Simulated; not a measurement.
in.yaml

```yaml
crystal:
  periodic: [false, false, false]
  atoms:
    - {symbol: Al, position_ang: [0.000000, 0.000000, 0.000000]}
    - {symbol: Li, position_ang: [0.000000, 0.000000, 2.109000]}
basis:
  gaussian: {orbitals: "6-31++G**", point_charges: [{charge: 1.00, position_ang: [2.950, -0.291, -0.610]}]}
magnetization: {spin_polarized: false, initial_magnetization: 2}
correlation: {method: sc_nevpt2, electrons: outside_noble_gas, active_space: {window: {electrons: 4, orbitals: 9}}}
output: {forces: true}
```

```sh
$ dft run in.yaml --threads 1 --pin off --events-out ev --progress --plain --max-ram 2393MiB
```

Roughly how long does this take on 1 thread of Arm Neoverse V2, shared host, and how much host memory?

3.6 s wall and 0.09 GiB.

```
364 factors; integrals over basis functions are off by at most 8.4e-4 eV
mean field evaluation 1: about -6784.2096 eV, gradient 4.5e0 eV
mean field evaluation 2: about -6784.2353 eV, gradient 4.6e0 eV
mean field evaluation 4: about -6784.7370 eV, gradient 8.6e-1 eV
mean field evaluation 8: about -6784.7673 eV, gradient 8.0e-2 eV
mean field evaluation 16: about -6784.5446 eV, gradient 1.2e0 eV
mean field evaluation 32: about -6784.3913 eV, gradient 1.1e0 eV
mean field -6784.76770615 eV, -249.3356143201 hartree, gradient 1.7e-6 eV, S^2 2.000000; 7 other end points of the search recorded, 0 dependent functions left out
reference -6784.76770615 eV, -249.3356143201 hartree; 9, 7 occupied and 33, 35 virtual orbitals, 364 factors
state -6786.00553412 eV, -249.3811036590 hartree
state -6786.00553412 eV, -249.3811036590 hartree; corrected -6786.26047729 eV, -249.3904726479 hartree
the calculation of the forces begins
Total energy: -6786.26047729 eV, -249.3904726479 hartree
Atom 0 at     0.000000     0.000000     0.000000 Å, force     1.078357    -0.106374    -3.751513 eV/Å
Atom 1 at     0.000000     0.000000     2.109000 Å, force    -0.094273     0.009300     3.615422 eV/Å
Dipole moment:    -0.988224     0.097482     1.512076 e Å
```

Natural occupations: 1.9141 0.9952 0.9855 0.0394 0.0218 0.0163 0.0107 0.0095 0.0074.

Forces (eV/Å):
```
Al   1.078 -0.106 -3.752
Li  -0.094  0.009  3.615
```
